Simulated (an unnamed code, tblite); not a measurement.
Redistribution: C2HClF2 + C2H3Cl2F → C2HF3 + C2H3Cl3

Species: C2HClF2 `F/C=C(\F)Cl`, singlet; C2H3Cl2F `CC(F)(Cl)Cl`, singlet; C2HF3 (trifluoroethylene) `FC=C(F)F`, singlet; C2H3Cl3 (1,1,1-trichloroethane) `CC(Cl)(Cl)Cl`, singlet. The partners trade Cl for F; both sit on C, so the bond types are kept.

Shapes, held fixed at every level: PBE0-D4/def2-TZVP. Programs: unnamed code, tblite 0.8.0. The zero-point and thermal change to 298 K, harmonic and unscaled (PBE0-D4/def2-TZVP), is +0.2 kJ/mol.

```
               level                    kind  ΔH(298 K) (kJ/mol)  less CCSD(T)/CBS estimate core time (sum over the molecules)
            GFN1-xTB          semi-empirical               +25.6                       +8.3                                  –
   PBE-D4/def2-TZVPP                     GGA               +22.3                       +5.0                               20 s
 B3LYP-D4/def2-TZVPP           global hybrid               +20.8                       +3.5                               37 s
 BHLYP-D4/def2-TZVPP           global hybrid               +19.4                       +2.1                               26 s
  wB97X-V/def2-TZVPP  range-separated hybrid               +21.6                       +4.3                               56 s
   B2PLYP/def2-TZVPP           double hybrid               +21.4                       +4.1                               42 s
      MP2/def2-TZVPP     perturbation theory               +14.5                       -2.8                                  –
  CCSD(T)/def2-TZVPP   coupled cluster or CI               +18.3                       +1.0                            9.4 min
CCSD(T)/CBS estimate   coupled cluster or CI               +17.3                        0.0                             12 min
```

The highest level, CCSD(T)/CBS estimate, gives ΔH(298 K) = +17.3 kJ/mol; the levels span +14.5 to +25.6. The column of differences is taken from that level and isn't an error. No measured value is set beside it here. The CBS estimate extrapolates MP2 from def2-TZVPP and def2-QZVPP and adds CCSD(T) − MP2 in the triple-zeta set, cores frozen. Core time is wall time times threads, on shared x86 and Arm servers, and rough.

Cost, on various Arm Neoverse and Intel Xeon processors (where recorded), for example: BHLYP-D4/def2-TZVPP single point in the unnamed code (4 runs, 6 to 8 atoms), 0.95 to 3.3 s each on 2 to 4 threads; wB97X-V/def2-TZVPP single point in the unnamed code (4 runs, 6 to 8 atoms), 2.2 to 7 s each on 2 to 4 threads; PBE0-D4/def2-TZVP vibrational analysis in the unnamed code (4 runs, 6 to 8 atoms), 32 s to 1.9 min each on 2 to 4 threads. The times give a sense of scale, and aren't a controlled comparison. Some hosts were shared with other jobs. The unnamed code was a development build.
